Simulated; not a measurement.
Molecular dynamics of C₃H₇FOS

Input:

```yaml
crystal:
  periodic: [false, false, false]
  atoms:
    - { symbol: O, position_ang: [-0.769501, -1.335076, -0.754682] }
    - { symbol: C, position_ang: [0.47359, -0.826379, -0.161737] }
    - { symbol: S, position_ang: [1.301561, -2.027118, 0.981653] }
    - { symbol: C, position_ang: [0.091824, 0.522369, 0.543533] }
    - { symbol: C, position_ang: [-0.495981, 1.556343, -0.490919] }
    - { symbol: F, position_ang: [-0.905196, 2.746353, 0.144479] }
    - { symbol: H, position_ang: [-0.439316, -2.168141, -1.258809] }
    - { symbol: H, position_ang: [1.235884, -0.611307, -0.949186] }
    - { symbol: H, position_ang: [0.280917, -2.018975, 1.882967] }
    - { symbol: H, position_ang: [0.985693, 0.948778, 1.03019] }
    - { symbol: H, position_ang: [-0.664245, 0.326244, 1.323855] }
    - { symbol: H, position_ang: [0.282861, 1.779091, -1.262384] }
    - { symbol: H, position_ang: [-1.35759, 1.073018, -1.014159] }
basis:
  gaussian: { orbitals: STO-3G }
hamiltonian:
  xc: b3lyp
md:
  timestep: 0.5
  n_steps: 250
  ensemble: nvt_nose_hoover
  temperature: 400.0
  initial_velocities: maxwell_boltzmann
  seed: 724675
  nose_hoover: { tau: 20.0, chain_length: 1 }
  temperature_schedule:
    - { n_steps: 62, end_temperature: 400.0 }
    - { n_steps: 188, end_temperature: 1200.0 }
scf:
  lower_state_search: "off"
```

Command:

```bash
$ dft run input.yaml --threads 1 --pin off --max-ram 2048MiB --backend cpu --events-out ev --progress --plain --runs-dir out
```

It starts from a relaxed structure.

Output, in part (step lines, the closing report, with atoms numbered from 0):

```
md step     0: t =     0.00 fs  T =   400.0 K (target 400.0 K)  F+E_penalty+E_count = -18596.93605979 eV  E_kin = 0.568744 eV  conserved = -18596.36731580 eV  (13 SCF iters)
md step     1: t =     0.50 fs  T =   389.5 K (target 400.0 K)  F+E_penalty+E_count = -18596.92083870 eV  E_kin = 0.553780 eV  conserved = -18596.36706081 eV  (19 SCF iters)
md step     2: t =     1.00 fs  T =   360.6 K (target 400.0 K)  F+E_penalty+E_count = -18596.87902319 eV  E_kin = 0.512733 eV  conserved = -18596.36631524 eV  (19 SCF iters)
md step     3: t =     1.50 fs  T =   321.5 K (target 400.0 K)  F+E_penalty+E_count = -18596.82229139 eV  E_kin = 0.457066 eV  conserved = -18596.36533236 eV  (18 SCF iters)
md step     4: t =     2.00 fs  T =   282.5 K (target 400.0 K)  F+E_penalty+E_count = -18596.76590975 eV  E_kin = 0.401699 eV  conserved = -18596.36449514 eV  (18 SCF iters)
md step     5: t =     2.50 fs  T =   252.7 K (target 400.0 K)  F+E_penalty+E_count = -18596.72286984 eV  E_kin = 0.359320 eV  conserved = -18596.36412891 eV  (19 SCF iters)
md step     6: t =     3.00 fs  T =   236.1 K (target 400.0 K)  F+E_penalty+E_count = -18596.69895929 eV  E_kin = 0.335652 eV  conserved = -18596.36431367 eV  (19 SCF iters)
md step     7: t =     3.50 fs  T =   230.8 K (target 400.0 K)  F+E_penalty+E_count = -18596.69150249 eV  E_kin = 0.328231 eV  conserved = -18596.36485623 eV  (19 SCF iters)
[... lines left out ...]
md step   247: t =   123.50 fs  T =   855.4 K (target 1185.1 K)  F+E_penalty+E_count = -18595.90243262 eV  E_kin = 1.216193 eV  conserved = -18596.35945975 eV  (19 SCF iters)
md step   248: t =   124.00 fs  T =   925.1 K (target 1189.4 K)  F+E_penalty+E_count = -18596.00168824 eV  E_kin = 1.315432 eV  conserved = -18596.36124428 eV  (19 SCF iters)
md step   249: t =   124.50 fs  T =   994.7 K (target 1193.6 K)  F+E_penalty+E_count = -18596.10009915 eV  E_kin = 1.414302 eV  conserved = -18596.36307145 eV  (19 SCF iters)
md step   250: t =   125.00 fs  T =  1043.4 K (target 1197.9 K)  F+E_penalty+E_count = -18596.16806508 eV  E_kin = 1.483626 eV  conserved = -18596.36444794 eV  (19 SCF iters)
Total energy: -18596.16825353 eV, -683.3965783815 hartree
Atom 0 at    -0.054761    -1.198859    -1.504076 Å, force    -0.513232     0.153821     1.057874 eV/Å
Atom 1 at     0.787526    -0.841605    -0.340204 Å, force    -1.472347     1.362666    -0.929405 eV/Å
Atom 2 at     0.829952    -1.948822     1.146130 Å, force    -0.086346    -0.556315    -0.147640 eV/Å
Atom 3 at     0.608863     0.704275     0.126070 Å, force     0.700018    -1.365030     2.195183 eV/Å
Atom 4 at    -0.775597     1.325625     0.738365 Å, force     0.168647    -1.177094     0.391073 eV/Å
Atom 5 at    -1.095603     2.430647    -0.068556 Å, force    -0.168943     0.200973     0.394582 eV/Å
Atom 6 at    -0.971115    -0.830277    -1.192915 Å, force     0.061763    -0.341561    -0.245553 eV/Å
Atom 7 at     1.773306    -0.906333    -0.804821 Å, force     0.992484     0.033167     0.041193 eV/Å
Atom 8 at     0.207027    -1.094994     1.996006 Å, force    -0.227339     0.144762    -0.055327 eV/Å
Atom 9 at     0.921397     1.406898    -0.652256 Å, force     0.227417     0.068662    -0.380136 eV/Å
Atom 10 at     1.387253     0.643434     0.941096 Å, force    -0.552449     1.258425    -0.545269 eV/Å
Atom 11 at    -1.640291     0.587378     0.732661 Å, force     0.545164     0.124835    -0.334018 eV/Å
Atom 12 at    -0.679044     1.583679     1.864180 Å, force     0.325163     0.092690    -1.442556 eV/Å
Dipole moment:    -0.105216     0.197088     0.293285 e Å
```

The steps, from the saved trajectory:

```
time (fs)  T (K)  potential energy less start (eV)  conserved less start (meV/atom)
      0.0    400                             0.000                             0.00
      4.0    231                             0.244                             0.14
      8.0    193                             0.310                             0.25
     12.0    317                             0.165                             0.17
     16.0    253                             0.292                             0.17
     20.0    242                             0.346                             0.16
     24.0    292                             0.331                             0.17
     28.0    307                             0.386                             0.24
     32.0    329                             0.448                             0.28
     36.0    388                             0.473                             0.26
     40.0    492                             0.445                             0.20
     44.0    543                             0.531                             0.34
     48.0    559                             0.689                             0.44
     52.0    715                             0.647                             0.21
     56.0    777                             0.741                             0.27
     60.0    759                             0.962                             0.62
     64.0    930                             0.922                             0.52
     68.0    967                             1.026                             0.37
     72.0   1014                             1.089                             0.46
     76.0    989                             1.239                             0.59
     80.0    972                             1.334                             0.65
     84.0   1179                             1.089                             0.65
     88.0   1089                             1.224                             0.68
     92.0   1143                             1.114                             0.47
     96.0   1250                             0.904                             0.46
    100.0   1028                             1.125                             0.70
    104.0    927                             1.173                             0.52
    108.0    976                             1.031                             0.49
    112.0   1016                             0.896                             0.53
    116.0    818                             1.111                             0.44
    120.0    838                             1.054                             0.27
    124.0    925                             0.934                             0.47
```

The run went to its last step. The conserved energy stayed within 0.76 meV per atom of its start (net change 0.22 meV per atom), so the integration is sound. The schedule's set-point averaged 934 K over the second half and the system 1001 K. A run of 0.12 ps of so small a system gives no equilibrium averages. Limits of this set-up: minimal basis.

The same pairs are bonded in the first frame and the last. Pairs count as bonded within 1.25 times the sum of covalent radii (0.12 Å more for H–H).

Last frame:

```xyz
13
Properties=species:S:1:pos:R:3
O -0.055 -1.199 -1.504
C 0.787 -0.842 -0.340
S 0.830 -1.949 1.146
C 0.609 0.704 0.126
C -0.776 1.326 0.738
F -1.096 2.431 -0.069
H -0.971 -0.830 -1.193
H 1.773 -0.906 -0.805
H 0.207 -1.095 1.996
H 0.921 1.407 -0.652
H 1.387 0.643 0.941
H -1.640 0.587 0.733
H -0.679 1.584 1.864
```

Time of the run: 5.1 min on 1 thread of Intel(R) Xeon(R) 6975P-C (Granite Rapids), with other jobs on the host, peak memory 0.12 GiB.
